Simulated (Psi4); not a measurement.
# AlNH3O (SMILES [NH2][Al][OH]) at UHF/cc-pVTZ, part 2 of 2

Psi4 1.11.

### 3 The quartet, same level

The input, alh3no.py:

```python
import psi4

psi4.set_memory(1600000000)
psi4.set_num_threads(1)
psi4.set_output_file('psi4.out', False)

geom = psi4.geometry("""
0 4
N     -0.923900     0.240200    -0.760800
Al     0.595200     0.601300     0.070700
O      1.194100    -0.618500     1.101200
H     -1.434300    -0.623600    -0.657200
H     -1.394700     0.861600    -1.396800
H      2.005700    -0.525100     1.596800
symmetry c1
""")

options = {'basis': 'cc-pVTZ', 'reference': 'uhf', 'puream': True, 'scf_type': 'pk', 'maxiter': 100}
psi4.set_options(options)

e, wfn = psi4.energy("scf", molecule=geom, return_wfn=True)
print(f'total energy {e:.8f} hartree = {e * 27.211386:.5f} eV')
```

On the command line:

```console
$ python alh3no.py
```

psi4.out:

```text
Psi4 1.11 release

   => Loading Basis Set <=

    Name: CC-PVTZ
    Role: ORBITAL
    Keyword: BASIS

         ---------------------------------------------------------
                                   SCF
                              UHF Reference
                        1 Threads,   1525 MiB Core
         ---------------------------------------------------------

  ==> Geometry <==

    Molecular point group: c1
    Full point group: C1

    Geometry (in Angstrom), charge = 0, multiplicity = 4:

       Center              X                  Y                   Z               Mass
    ------------   -----------------  -----------------  -----------------  -----------------
         N           -1.280411442031     0.083452239351    -0.900907630127    14.003074004430
         AL           0.238688557969     0.444552239351    -0.069407630127    26.981538530000
         O            0.837588557969    -0.775247760649     0.961092369873    15.994914619570
         H           -1.790811442031    -0.780347760649    -0.797307630127     1.007825032230
         H           -1.751211442031     0.704852239351    -1.536907630127     1.007825032230
         H            1.649188557969    -0.681847760649     1.456692369873     1.007825032230

  Running in c1 symmetry.

  Rotational constants: A =      1.20143  B =      0.21392  C =      0.18159 [cm^-1]
  Rotational constants: A =  36018.08450  B =   6413.10815  C =   5443.82226 [MHz]
  Nuclear repulsion =   93.731213434316217

  Charge       = 0
  Multiplicity = 4
  Electrons    = 31
  Nalpha       = 17
  Nbeta        = 14

  ==> Algorithm <==

  SCF Algorithm Type is PK.
  DIIS enabled.
  MOM disabled.
  Fractional occupation disabled.
  Guess Type is SAD.
  Energy threshold   = 1.00e-06
  Density threshold  = 1.00e-06
  Integral threshold = 1.00e-12

  ==> Primary Basis <==

  Basis Set: CC-PVTZ
    Blend: CC-PVTZ
    Number of shells: 50
    Number of basis functions: 136
    Number of Cartesian functions: 154
    Spherical Harmonics?: true
    Max angular momentum: 3

  ==> Integral Setup <==

  Using in-core PK algorithm.
   Calculation information:
      Number of atoms:                   6
      Number of AO shells:              50
      Number of primitives:            136
      Number of atomic orbitals:       154
      Number of basis functions:       136

      Integral cutoff                 1.00e-12
      Number of threads:                 1

  Performing in-core PK
  Using 86797172 doubles for integral storage.
  We computed 733788 shell quartets total.
  Whereas there are 813450 unique shell quartets.

  ==> DiskJK: Disk-Based J/K Matrices <==

    J tasked:                  Yes
    K tasked:                  Yes
    wK tasked:                  No
    Memory [MiB]:             1144
    Schwarz Cutoff:          1E-12

  Minimum eigenvalue in the overlap matrix is 1.5781219979E-03.
  Reciprocal condition number of the overlap matrix is 2.6093869057E-04.
    Using symmetric orthogonalization.

  ==> Pre-Iterations <==

  SCF Guess: Superposition of Atomic Densities via on-the-fly atomic UHF (no occupation information).

   -------------------------
    Irrep   Nso     Nmo
   -------------------------
     A        136     136
   -------------------------
    Total     136     136
   -------------------------

  ==> Iterations <==

                        Total Energy        Delta E     RMS |[F,P]|

   @UHF iter SAD:  -371.92201550760728   -3.71922e+02   0.00000e+00
   @UHF iter   1:  -372.78081773111887   -8.58802e-01   4.43500e-03 DIIS/ADIIS
   @UHF iter   2:  -372.88571709479982   -1.04899e-01   3.05262e-03 DIIS/ADIIS
   @UHF iter   3:  -372.94519308923736   -5.94760e-02   4.24111e-04 DIIS/ADIIS
   @UHF iter   4:  -372.94849188641217   -3.29880e-03   1.27906e-04 DIIS/ADIIS
   @UHF iter   5:  -372.94897735513774   -4.85469e-04   5.02118e-05 DIIS
   @UHF iter   6:  -372.94906952226683   -9.21671e-05   1.95893e-05 DIIS
   @UHF iter   7:  -372.94908099920804   -1.14769e-05   8.47097e-06 DIIS
   @UHF iter   8:  -372.94908334780104   -2.34859e-06   2.87499e-06 DIIS
   @UHF iter   9:  -372.94908362440952   -2.76608e-07   9.20175e-07 DIIS
  Energy and wave function converged.

  ==> Post-Iterations <==

   @Spin Contamination Metric:   1.084530874E-02
   @S^2 Expected:                3.750000000E+00
   @S^2 Observed:                3.760845309E+00
   @S   Expected:                1.500000000E+00
   @S   Observed:                1.500000000E+00

    Orbital Energies [Eh]
    ---------------------

    Alpha Occupied:

       1A    -58.449560     2A    -20.499926     3A    -15.716564
       4A     -4.868639     5A     -3.184733     6A     -3.183467
       7A     -3.180097     8A     -1.321089     9A     -1.275641
      10A     -0.803796    11A     -0.745349    12A     -0.674836
      13A     -0.640144    14A     -0.507464    15A     -0.482405
      16A     -0.313325    17A     -0.163109

    Alpha Virtual:

      18A      0.077143    19A      0.121955    20A      0.148929
      21A      0.157817    22A      0.230621    23A      0.256656
      24A      0.269497    25A      0.287686    26A      0.313657
      27A      0.336607    28A      0.339981    29A      0.353424
      30A      0.452509    31A      0.508511    32A      0.560697
      33A      0.580119    34A      0.583968    35A      0.596608
      36A      0.683268    37A      0.698062    38A      0.724497
      39A      0.751840    40A      0.805078    41A      0.847533
      42A      0.869038    43A      0.880500    44A      0.909009
      45A      0.921244    46A      0.935047    47A      0.971272
      48A      0.971922    49A      0.985096    50A      1.059059
      51A      1.061569    52A      1.094266    53A      1.125543
      54A      1.151398    55A      1.228097    56A      1.266862
      57A      1.289107    58A      1.327648    59A      1.364466
      60A      1.498732    61A      1.560220    62A      1.561676
      63A      1.569130    64A      1.669956    65A      1.698853
      66A      1.834347    67A      1.855071    68A      1.889916
      69A      2.095892    70A      2.165899    71A      2.242896
      72A      2.253751    73A      2.363124    74A      2.404948
      75A      2.590204    76A      2.667170    77A      2.759747
      78A      3.016006    79A      3.077781    80A      3.133862
      81A      3.234645    82A      3.290028    83A      3.340608
      84A      3.425701    85A      3.439318    86A      3.585230
      87A      3.605222    88A      3.637975    89A      3.709552
      90A      3.782113    91A      3.883575    92A      3.904078
      93A      3.946500    94A      4.056997    95A      4.071263
      96A      4.110684    97A      4.154896    98A      4.159305
      99A      4.175806   100A      4.233769   101A      4.265943
     102A      4.328174   103A      4.390143   104A      4.413730
     105A      4.557068   106A      4.590644   107A      4.602677
     108A      4.756009   109A      4.767933   110A      4.931434
     111A      5.014448   112A      5.024818   113A      5.210099
     114A      5.361363   115A      5.657140   116A      5.657242
     117A      5.666758   118A      5.779506   119A      5.907629
     120A      5.920276   121A      5.924229   122A      5.940483
     123A      5.941900   124A      6.151849   125A      6.331163
     126A      6.977082   127A      7.045936   128A      7.078254
     129A      7.086136   130A      7.162899   131A      7.164220
     132A      7.212870   133A      7.590401   134A      7.768431
     135A     11.832890   136A     12.317630

    Beta Occupied:

       1A    -58.442269     2A    -20.493858     3A    -15.679955
       4A     -4.855805     5A     -3.176625     6A     -3.170224
       7A     -3.166126     8A     -1.259781     9A     -1.186150
      10A     -0.775408    11A     -0.695562    12A     -0.627907
      13A     -0.483209    14A     -0.453915

    Beta Virtual:

      15A     -0.016898    16A      0.068981    17A      0.112243
      18A      0.144152    19A      0.166501    20A      0.173772
      21A      0.193561    22A      0.246423    23A      0.323600
      24A      0.342658    25A      0.352359    26A      0.357657
      27A      0.384677    28A      0.395366    29A      0.402313
      30A      0.480029    31A      0.538667    32A      0.583696
      33A      0.602425    34A      0.622751    35A      0.689067
      36A      0.703356    37A      0.736929    38A      0.742474
      39A      0.782236    40A      0.838318    41A      0.873031
      42A      0.888645    43A      0.926370    44A      0.932049
      45A      0.950201    46A      0.967427    47A      1.002156
      48A      1.013733    49A      1.030987    50A      1.086769
      51A      1.096993    52A      1.103628    53A      1.135645
      54A      1.163535    55A      1.254857    56A      1.283451
      57A      1.308613    58A      1.356464    59A      1.377304
      60A      1.516007    61A      1.570327    62A      1.583837
      63A      1.627911    64A      1.709345    65A      1.731674
      66A      1.855807    67A      1.868761    68A      1.933446
      69A      2.105293    70A      2.190279    71A      2.254172
      72A      2.265446    73A      2.370129    74A      2.435756
      75A      2.593271    76A      2.677140    77A      2.768536
      78A      3.021061    79A      3.086333    80A      3.211742
      81A      3.245213    82A      3.353785    83A      3.355793
      84A      3.437008    85A      3.446673    86A      3.586894
      87A      3.606175    88A      3.639419    89A      3.716930
      90A      3.795560    91A      3.904854    92A      3.914935
      93A      3.954963    94A      4.077723    95A      4.082823
      96A      4.128958    97A      4.160923    98A      4.168417
      99A      4.179334   100A      4.241986   101A      4.278052
     102A      4.351357   103A      4.412411   104A      4.438438
     105A      4.590968   106A      4.596821   107A      4.615702
     108A      4.775438   109A      4.787623   110A      5.002832
     111A      5.028194   112A      5.089051   113A      5.237653
     114A      5.365834   115A      5.663221   116A      5.672330
     117A      5.688983   118A      5.814591   119A      5.921773
     120A      5.924473   121A      5.942360   122A      5.951453
     123A      5.975708   124A      6.162677   125A      6.338765
     126A      6.986422   127A      7.054685   128A      7.083459
     129A      7.094833   130A      7.169451   131A      7.171072
     132A      7.220256   133A      7.595394   134A      7.773066
     135A     11.838335   136A     12.343602

    Final Occupation by Irrep:
              A
    DOCC [    14 ]
    SOCC [     3 ]
    NA   [    17 ]
    NB   [    14 ]

  @UHF Final Energy:  -372.94908362440952

   => Energetics <=

    Nuclear Repulsion Energy =             93.7312134343162171
    One-Electron Energy =                -702.8836858173307292
    Two-Electron Energy =                 236.2033887586049445
    Total Energy =                       -372.9490836244095249

  UHF NO Occupations:
  HONO-2 :   15  A 1.0000000
  HONO-1 :   16  A 1.0000000
  HONO-0 :   17  A 1.0000000
  LUNO+0 :   18  A 0.0031684
  LUNO+1 :   19  A 0.0009446
  LUNO+2 :   20  A 0.0005703
  LUNO+3 :   21  A 0.0003974

Computation Completed

Properties will be evaluated at   0.000000,   0.000000,   0.000000 [a0]

Properties computed using the SCF density matrix

 Multipole Moments:

 ------------------------------------------------------------------------------------
     Multipole            Electronic (a.u.)      Nuclear  (a.u.)        Total (a.u.)
 ------------------------------------------------------------------------------------

 L = 1.  Multiply by 2.5417464519 to convert [e a0] to [Debye]
 Dipole X            :          0.1377427           -1.9880953           -1.8503525
 Dipole Y            :          0.6576657           -1.1262401           -0.4685744
 Dipole Z            :         -0.2469471           -0.7510462           -0.9979933
 Magnitude           :                                                    2.1539167

 ------------------------------------------------------------------------------------

	total time  =          9 seconds =       0.15 minutes
```

On the terminal:

```text
total energy -372.94908362 hartree = -10148.46147 eV
```

Wall time 11 s (1 thread of Intel Xeon at 2.60GHz (Ice Lake), shared host); peak memory 1 GiB.

### 4 Summary of results

The summary covers parts 1 to 2.

At UHF/cc-pVTZ:

```
                                        quantity          value
                           doublet: total energy  -373.10670 Eh
                          doublet: dipole moment         0.93 D
     doublet: HOMO energy (highest over α and β)       -8.39 eV
      doublet: LUMO energy (lowest over α and β)        1.20 eV
                                   doublet: ⟨S²⟩          0.753
                           quartet: total energy  -372.94908 Eh
                          quartet: dipole moment         5.47 D
     quartet: HOMO energy (highest over α and β)       -4.44 eV
      quartet: LUMO energy (lowest over α and β)       -0.46 eV
                                   quartet: ⟨S²⟩          3.761
vertical energy of the quartet above the doublet       4.289 eV
```

What this shows: At this shape the quartet lies 4.29 eV (99 kcal/mol) above the doublet.
